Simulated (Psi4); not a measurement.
# CH5Al (SMILES [CH3][AlH2]) at wB97X/def2-TZVP, part 2 of 2

Psi4 1.11.

### 3 The triplet

Input file run.py:

```python
import psi4

psi4.set_memory(1600000000)
psi4.set_num_threads(1)
psi4.set_output_file('psi4.out', False)

molecule = psi4.geometry("""
0 3
C     -0.448500    -0.695600    -0.355500
Al     0.562900     0.778300     0.424700
H     -1.063100    -1.219600     0.380800
H     -1.134400    -0.306400    -1.118200
H      0.193400    -1.425500    -0.855600
H      0.016000     1.549300     1.703400
H      1.934800     1.251600    -0.225400
symmetry c1
no_reorient
no_com
""")

psi4.set_options({
    'reference': 'uks',
    'puream': True,
    'e_convergence': 1e-09,
    'd_convergence': 1e-08,
    'scf_type': 'pk',
    'dft_radial_points': 99,
    'dft_spherical_points': 590,
    'maxiter': 200,
})

result, w = psi4.gradient('wb97x/def2-TZVP', return_wfn=True)
psi4.oeprop(w, 'WIBERG_LOWDIN_INDICES', 'LOWDIN_CHARGES', 'QUADRUPOLE', title='WB97X')
print('gradient / Eh bohr^-1')
print(result.np.round(6))
print(f'energy = {w.energy():.10f} Eh')
```

Started as:

```console
$ python run.py
```

psi4.out:

```text
Psi4 1.11 release

gradient() will perform analytic gradient computation.

   => Loading Basis Set <=

    Name: DEF2-TZVP
    Role: ORBITAL
    Keyword: BASIS

         ---------------------------------------------------------
                                   SCF
                              UKS Reference
                        1 Threads,   1525 MiB Core
         ---------------------------------------------------------

  ==> Geometry <==

    Molecular point group: c1
    Full point group: C1

    Geometry (in Angstrom), charge = 0, multiplicity = 3:

       Center              X                  Y                   Z               Mass
    ------------   -----------------  -----------------  -----------------  -----------------
         C           -0.448500000000    -0.695600000000    -0.355500000000    12.000000000000
         AL           0.562900000000     0.778300000000     0.424700000000    26.981538530000
         H           -1.063100000000    -1.219600000000     0.380800000000     1.007825032230
         H           -1.134400000000    -0.306400000000    -1.118200000000     1.007825032230
         H            0.193400000000    -1.425500000000    -0.855600000000     1.007825032230
         H            0.016000000000     1.549300000000     1.703400000000     1.007825032230
         H            1.934800000000     1.251600000000    -0.225400000000     1.007825032230

  Running in c1 symmetry.

  Rotational constants: A =      2.43454  B =      0.31726  C =      0.29603 [cm^-1]
  Rotational constants: A =  72985.53045  B =   9511.10877  C =   8874.88297 [MHz]
  Nuclear repulsion =   50.618451726653156

  Charge       = 0
  Multiplicity = 3
  Electrons    = 24
  Nalpha       = 13
  Nbeta        = 11

  ==> Algorithm <==

  SCF Algorithm Type is PK.
  DIIS enabled.
  MOM disabled.
  Fractional occupation disabled.
  Guess Type is SAD.
  Energy threshold   = 1.00e-09
  Density threshold  = 1.00e-08
  Integral threshold = 1.00e-12

  ==> Primary Basis <==

  Basis Set: DEF2-TZVP
    Blend: DEF2-TZVP
    Number of shells: 44
    Number of basis functions: 98
    Number of Cartesian functions: 108
    Spherical Harmonics?: true
    Max angular momentum: 3

  ==> DFT Potential <==

   => LibXC <=

    Version 7.1.2

   => Composite Functional: WB97X <=

    wB97X Hyb-GGA Exchange-Correlation Functional

    Deriv               =              1
    GGA                 =           TRUE
    Meta                =          FALSE

    Exchange Hybrid     =           TRUE
    MP2 Hybrid          =          FALSE

   => Exchange-Correlation Functionals <=

    1.0000   wB97X range-separated functional

   => Exact (HF) Exchange <=

    0.8423            HF,LR [omega = 0.3000]
    0.1577               HF

   => LibXC Density Thresholds  <==

    XC_HYB_GGA_XC_WB97X:  1.00E-14

   => Molecular Quadrature <=

    Radial Scheme          =       TREUTLER
    Pruning Scheme         =           NONE
    Nuclear Scheme         =       TREUTLER

    Blocking Scheme        =         OCTREE
    BS radius alpha        =              1
    Pruning alpha          =              1
    Radial Points          =             99
    Spherical Points       =            590
    Total Points           =         390614
    Total Blocks           =           2810
    Max Points             =            256
    Max Functions          =             97
    Weights Tolerance      =       1.00E-15

  ==> Integral Setup <==

  Using in-core PK algorithm.
   Calculation information:
      Number of atoms:                   7
      Number of AO shells:              44
      Number of primitives:             77
      Number of atomic orbitals:       108
      Number of basis functions:        98

      Integral cutoff                 1.00e-12
      Number of threads:                 1

  Performing in-core PK
  Using 35305578 doubles for integral storage.
  We computed 467912 shell quartets total.
  Whereas there are 490545 unique shell quartets.

  Computing range-separated integrals for PK
  We computed 467912 wK shell quartets total.
  Whereas there are 490545 wK unique shell quartets.

  ==> DiskJK: Disk-Based J/K Matrices <==

    J tasked:                  Yes
    K tasked:                  Yes
    wK tasked:                 Yes
    Omega:               3.000E-01
    Memory [MiB]:              703
    Schwarz Cutoff:          1E-12

  Cached 33.3% of DFT collocation blocks in 0.306 [GiB].

  Minimum eigenvalue in the overlap matrix is 1.6746888720E-03.
  Reciprocal condition number of the overlap matrix is 2.4048156946E-04.
    Using symmetric orthogonalization.

  ==> Pre-Iterations <==

  SCF Guess: Superposition of Atomic Densities via on-the-fly atomic UHF (no occupation information).

   -------------------------
    Irrep   Nso     Nmo
   -------------------------
     A         98      98
   -------------------------
    Total      98      98
   -------------------------

  ==> Iterations <==

                        Total Energy        Delta E     RMS |[F,P]|

   @UKS iter SAD:  -282.73875752952398   -2.82739e+02   0.00000e+00
   @UKS iter   1:  -283.13896024155895   -4.00203e-01   6.23884e-03 DIIS/ADIIS
   @UKS iter   2:  -283.20369018925305   -6.47299e-02   4.79783e-03 DIIS/ADIIS
   @UKS iter   3:  -283.32360227843373   -1.19912e-01   4.12898e-04 DIIS/ADIIS
   @UKS iter   4:  -283.32526272110715   -1.66044e-03   1.60809e-04 DIIS/ADIIS
   @UKS iter   5:  -283.32565144681928   -3.88726e-04   5.56884e-05 DIIS
   @UKS iter   6:  -283.32575830192786   -1.06855e-04   1.88942e-05 DIIS
   @UKS iter   7:  -283.32577320058738   -1.48987e-05   4.38699e-06 DIIS
   @UKS iter   8:  -283.32577377902362   -5.78436e-07   1.70802e-06 DIIS
   @UKS iter   9:  -283.32577387953677   -1.00513e-07   6.46918e-07 DIIS
   @UKS iter  10:  -283.32577390304300   -2.35062e-08   4.01513e-07 DIIS
   @UKS iter  11:  -283.32577391697197   -1.39290e-08   3.38895e-07 DIIS
   @UKS iter  12:  -283.32577392941550   -1.24435e-08   3.27087e-07 DIIS
   @UKS iter  13:  -283.32577393915716   -9.74165e-09   3.27412e-07 DIIS
   @UKS iter  14:  -283.32577393092430    8.23286e-09   3.23997e-07 DIIS
   @UKS iter  15:  -283.32577382337001    1.07554e-07   2.62336e-07 DIIS
   @UKS iter  16:  -283.32577369097544    1.32395e-07   1.53215e-07 DIIS
   @UKS iter  17:  -283.32577366506791    2.59075e-08   7.16502e-08 DIIS
   @UKS iter  18:  -283.32577366134467    3.72324e-09   2.45736e-08 DIIS
   @UKS iter  19:  -283.32577366116686    1.77806e-10   7.56209e-09 DIIS
  Energy and wave function converged.
[... 8 lines left out ...]
   @Spin Contamination Metric:   1.798282947E-02
   @S^2 Expected:                2.000000000E+00
   @S^2 Observed:                2.017982829E+00
   @S   Expected:                1.000000000E+00
   @S   Observed:                1.000000000E+00
[... 36 lines left out ...]
    Final Occupation by Irrep:
[... 6 lines left out ...]
  @UKS Final Energy:  -283.32577366116686
[... 3 lines left out ...]
    Nuclear Repulsion Energy =             50.6184517266531557
    One-Electron Energy =                -491.5353797339327002
    Two-Electron Energy =                 176.3221090738292389
    DFT Exchange-Correlation Energy =     -18.7309547277165684
    Empirical Dispersion Energy =           0.0000000000000000
    VV10 Nonlocal Energy =                  0.0000000000000000
    Total Energy =                       -283.3257736611668065
[... 23 lines left out ...]
 Dipole X            :         -8.5586757            8.6424735            0.0837978
 Dipole Y            :        -10.7435908           10.9485063            0.2049154
 Dipole Z            :         -6.1454139            6.1852626            0.0398487
[... 66 lines left out ...]
   => Exchange-Correlation Functionals <=

    1.0000   wB97X range-separated functional

   => Exact (HF) Exchange <=

    0.8423            HF,LR [omega = 0.3000]
    0.1577               HF

   => LibXC Density Thresholds  <==

    XC_HYB_GGA_XC_WB97X:  1.00E-14

   => Molecular Quadrature <=

    Radial Scheme          =       TREUTLER
    Pruning Scheme         =           NONE
    Nuclear Scheme         =       TREUTLER

    Blocking Scheme        =         OCTREE
    BS radius alpha        =              1
    Pruning alpha          =              1
    Radial Points          =             99
    Spherical Points       =            590
    Total Points           =         390614
    Total Blocks           =           2810
    Max Points             =            256
    Max Functions          =             97
    Weights Tolerance      =       1.00E-15

  -Total Gradient:
     Atom            X                  Y                   Z
    ------   -----------------  -----------------  -----------------
       1        0.005875693449    -0.005831419671     0.007754787501
       2        0.019768925338     0.035139284196     0.013234134598
       3       -0.002339270432     0.001313126732    -0.000974071812
       4       -0.000702514407     0.002922651365    -0.001307909456
       5       -0.000480925596     0.001108949441    -0.002605514679
       6       -0.004877728211    -0.018289097256    -0.014261323621
       7       -0.017247695678    -0.016380427629    -0.001846814170

	total time  =          9 seconds =       0.15 minutes

Properties will be evaluated at   0.000000,   0.000000,   0.000000 [a0]

Properties computed using the WB97X density matrix

 Multipole Moments:

 ------------------------------------------------------------------------------------
     Multipole            Electronic (a.u.)      Nuclear  (a.u.)        Total (a.u.)
 ------------------------------------------------------------------------------------

 L = 1.  Multiply by 2.5417464519 to convert [e a0] to [Debye]
 Dipole X            :         -8.5586757            8.6424735            0.0837978
 Dipole Y            :        -10.7435908           10.9485063            0.2049154
 Dipole Z            :         -6.1454139            6.1852626            0.0398487
 Magnitude           :                                                    0.2249451

 L = 2.  Multiply by 1.3450342976 to convert [e a0^2] to [Debye ang]
 Quadrupole XX       :        -57.5690939           41.1536739          -16.4154200
 Quadrupole XY       :        -39.9032281           40.6460570            0.7428289
 Quadrupole XZ       :        -17.4909936           15.5477475           -1.9432461
[... 5 lines of this table left out ...]
 Traceless ZZ        :         16.2856187          -16.0894413            0.1961774

 ------------------------------------------------------------------------------------
  Lowdin Charges: (a.u.)
   Center  Symbol    Alpha    Beta     Spin     Total
       1     C     3.28044  3.25288  0.02755 -0.53332
       2    AL     7.17327  5.90370  1.26957 -0.07698
       3     H     0.43622  0.42933  0.00689  0.13446
       4     H     0.44107  0.42759  0.01349  0.13134
       5     H     0.43631  0.42944  0.00687  0.13424
       6     H     0.61591  0.28053  0.33539  0.10356
       7     H     0.61677  0.27653  0.34024  0.10670

  Total alpha = 13.00000, Total beta = 11.00000, Total charge = -0.00000

  Wiberg Bond Indices using Orthogonal Lowdin Orbitals:

  Total Bond Index:
  Irrep: 1 Size: 7 x 7

                 1                   2                   3                   4                   5

    1     0.00000000000000     1.29504724163662     0.89020944326845     0.89020727559768     0.89048192719065
    2     1.29504724163662     0.00000000000000     0.11334881484856     0.11826039204745     0.11331977887092
    3     0.89020944326845     0.11334881484856     0.00000000000000     0.02997469017465     0.02988940854077
    4     0.89020727559768     0.11826039204745     0.02997469017465     0.00000000000000     0.02998762575938
    5     0.89048192719065     0.11331977887092     0.02988940854077     0.02998762575938     0.00000000000000
    6     0.03435869543998     0.72573468705478     0.00345452707868     0.00151538245986     0.00201818729839
    7     0.03409705132127     0.72233161949673     0.00206699601923     0.00149672161369     0.00333824579440

                 6                   7

    1     0.03435869543998     0.03409705132127
    2     0.72573468705478     0.72233161949673
    3     0.00345452707868     0.00206699601923
    4     0.00151538245986     0.00149672161369
    5     0.00201818729839     0.00333824579440
    6     0.00000000000000     0.15183671400593
    7     0.15183671400593     0.00000000000000

  Alpha Contribution:
  Irrep: 1 Size: 7 x 7

                 1                   2                   3                   4                   5

    1     0.00000000000000     0.68868822663409     0.44796699383142     0.44843721601808     0.44794615600182
    2     0.68868822663409     0.00000000000000     0.05618212412898     0.05943396437815     0.05626803755736
    3     0.44796699383142     0.05618212412898     0.00000000000000     0.01486643357338     0.01486902459940
    4     0.44843721601808     0.05943396437815     0.01486643357338     0.00000000000000     0.01486368370520
    5     0.44794615600182     0.05626803755736     0.01486902459940     0.01486368370520     0.00000000000000
    6     0.01850079902409     0.48298903011037     0.00083437910371     0.00075844828590     0.00094713779013
    7     0.01849153789003     0.48290927137616     0.00094754029863     0.00075553008872     0.00082931842601

                 6                   7

    1     0.01850079902409     0.01849153789003
    2     0.48298903011037     0.48290927137616
    3     0.00083437910371     0.00094754029863
    4     0.00075844828590     0.00075553008872
    5     0.00094713779013     0.00082931842601
    6     0.00000000000000     0.00729702570926
    7     0.00729702570926     0.00000000000000

  Beta Contribution:
  Irrep: 1 Size: 7 x 7

                 1                   2                   3                   4                   5

    1     0.00000000000000     0.60635901500253     0.44224244943703     0.44177005957960     0.44253577118883
    2     0.60635901500253     0.00000000000000     0.05716669071958     0.05882642766930     0.05705174131356
    3     0.44224244943703     0.05716669071958     0.00000000000000     0.01510825660127     0.01502038394137
    4     0.44177005957960     0.05882642766930     0.01510825660127     0.00000000000000     0.01512394205418
    5     0.44253577118883     0.05705174131356     0.01502038394137     0.01512394205418     0.00000000000000
    6     0.01585789641589     0.24274565694442     0.00262014797497     0.00075693417396     0.00107104950826
    7     0.01560551343125     0.23942234812057     0.00111945572059     0.00074119152497     0.00250892736839

                 6                   7

    1     0.01585789641589     0.01560551343125
    2     0.24274565694442     0.23942234812057
    3     0.00262014797497     0.00111945572059
    4     0.00075693417396     0.00074119152497
    5     0.00107104950826     0.00250892736839
    6     0.00000000000000     0.14453968829667
    7     0.14453968829667     0.00000000000000

  Atomic Valences:

 #  #
 Irrep: 1
      1:    4.034401634454655
      2:    3.088042533955071
      3:    1.068943879930339
      4:    1.071442087652710
      5:    1.069035173454517
      6:    0.918918193337608
      7:    0.915167348251255
```

On the terminal:

```text
gradient / Eh bohr^-1
[[ 0.005876 -0.005831  0.007755]
 [ 0.019769  0.035139  0.013234]
 [-0.002339  0.001313 -0.000974]
 [-0.000703  0.002923 -0.001308]
 [-0.000481  0.001109 -0.002606]
 [-0.004878 -0.018289 -0.014261]
 [-0.017248 -0.01638  -0.001847]]
energy = -283.3257736612 Eh
```

Run time: 52 s. Hardware: 1 thread of Intel Xeon Platinum 8488C (Sapphire Rapids), shared host; peak memory 0.82 GiB.

### 4 What came out

The summary covers parts 1 to 2.

At wB97X/def2-TZVP:

| quantity | value |
| --- | --- |
| singlet: total energy | -283.53017 Eh |
| singlet: dipole moment | 0.74 D |
| singlet: HOMO energy | -10.52 eV |
| singlet: LUMO energy | 0.60 eV |
| singlet: HOMO–LUMO gap | 11.12 eV |
| singlet: largest force on an atom | 0.078 eV/Å |
| triplet: total energy | -283.32577 Eh |
| triplet: dipole moment | 0.57 D |
| triplet: HOMO energy (highest over α and β) | -5.50 eV |
| triplet: LUMO energy (lowest over α and β) | -5.11 eV |
| triplet: ⟨S²⟩ | 2.018 |
| triplet: largest force on an atom | 2.182 eV/Å |
| vertical energy of the triplet above the singlet | 5.562 eV |

In words: At this shape the triplet lies 5.56 eV (128 kcal/mol) above the singlet. Mulliken charges (singlet) run from -0.60 on C1 to +0.49 on Al2; they depend strongly on the basis.
